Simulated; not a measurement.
A run for the program: R-r2SCAN/def2-TZVPPD on CH2O2 (SMILES O=CO) with ghost functions, monomers drawn apart or pushed together. Files ending in .json are basis or fitting sets from the Basis Set Exchange.

Input:
```yaml
crystal:
  periodic: [false, false, false]
  atoms:
    - {symbol: O, position_ang: [-0.12630176, -1.19427785, 3.03766194]}
    - {symbol: C, position_ang: [0.08253110, -0.18792967, 3.65279223]}
    - {symbol: O, position_ang: [0.27864914, 1.02402666, 3.11038890]}
    - {symbol: H, position_ang: [0.14251718, -0.11836554, 4.74642610]}
    - {symbol: H, position_ang: [0.21985857, 0.93011053, 2.14419251]}
basis:
  gaussian:
    orbitals: def2-TZVPPD.json
    ghost_atoms:
      - {symbol: H, position_ang: [0.01501223, 0.41293252, -0.44022360]}
      - {symbol: H, position_ang: [-0.07755115, -0.19628376, -0.01959170]}
hamiltonian:
  xc: {name: r2SCAN}
scf: {lower_state_search: off}
```

It printed:

```
WARN dft: RAYON_NUM_THREADS=1 ignored (pool sized by the plan → 1); use --threads N
Functional definition: r2SCAN
these checks for a lower state are left out or cut short: stability, starts, cluster_reference, orbital_swaps, neighbouring_geometries, increment
integrals: 0.06 GiB planned
764 factors; their error is unknown
mean field: 0.63 GiB planned
mean field evaluation 1: about -5158.2026 eV, gradient 5.8e1 eV
mean field evaluation 2: about -5146.4848 eV, gradient 9.8e1 eV
mean field evaluation 4: about -5163.3781 eV, gradient 7.6e0 eV
mean field evaluation 8: about -5163.4599 eV, gradient 4.5e-1 eV
mean field evaluation 16: about -5163.4601 eV, gradient 5.2e-6 eV
mean field -5163.46007735 eV, -189.7536579237 hartree, gradient 6.9e-6 eV, S^2 0.000000; 0 other end points of the search recorded, 0 dependent functions left out
reference -5163.46009514 eV, -189.7536585773 hartree; 12, 12 occupied and 173, 173 virtual orbitals, 764 factors
Total energy: -5163.46009514 eV, -189.7536585773 hartree
Checks for a lower state left out: stability, starts, cluster_reference, orbital_swaps, neighbouring_geometries, increment
```

Self-consistency was reached.

Cost: around 1.2 core-seconds (rough).
